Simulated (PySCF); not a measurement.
# How long do these jobs take?

Single jobs in PySCF with density fitting, those on clusters of several parts including the runs of the parts alone, on shared hosts, each launched as `OMP_NUM_THREADS=1 python cluster_run.py task.json out`; times are rough.

```
system (of a reaction: its main species)  parts or species                                                                              job  basis functions      threads × CPU  wall time  peak memory (GiB)
                                SiBH6NO2                 4                                          reaction energy, PBE0-D3(BJ)/def2-TZVPD              251  1 × AMD EPYC 7R13       11 s               0.82
                ammonia and acetonitrile                 2  interaction energy with counterpoise and decomposition, wB97M-D3(BJ)/def2-TZVPD              202  1 × AMD EPYC 7R32       39 s               0.64
            chlorine and carbon monoxide                 2   interaction energy with counterpoise and decomposition, PBE0-D3(BJ)/def2-TZVPD              169  1 × AMD EPYC 7R13      7.5 s               0.54
            chlorine and carbon monoxide                 2                       NMR shieldings, PBE0/pcSseg-1, charges and field gradients               82  1 × AMD EPYC 7R13      5.4 s               0.35
                ammonia and acetonitrile                 2                                                  core levels, SCAN, 3 core holes              117  1 × AMD EPYC 7R32       20 s               0.48
```

```csv
system (of a reaction: its main species),parts or species,job,basis functions,threads × CPU
CH8B3N3OZn,1,"excited states, CAM-B3LYP/def2-SVPD, 6 singlets, 2 triplets, polarisability, ionisation by delta-SCF",261,1 × AMD EPYC 7R13
LiF and formamide,2,"spin-spin couplings, B3LYP/pcJ-1",149,1 × AMD EPYC 7R32
3 × ammonia,3,"interaction energy with counterpoise and decomposition, wB97M-D3(BJ)/def2-TZVPD, with pair energies, grids of densities and orbitals",192,1 × AMD EPYC 7R32
```

Task: Estimate wall time and peak memory of the jobs in the second table.

Result: CH8B3N3OZn, excited states: 4.7 min, 1.4 GiB; LiF and formamide, spin-spin couplings: 17 s, 0.68 GiB; 3 × ammonia, interaction energy with counterpoise and decomposition: 64 s, 0.63 GiB.
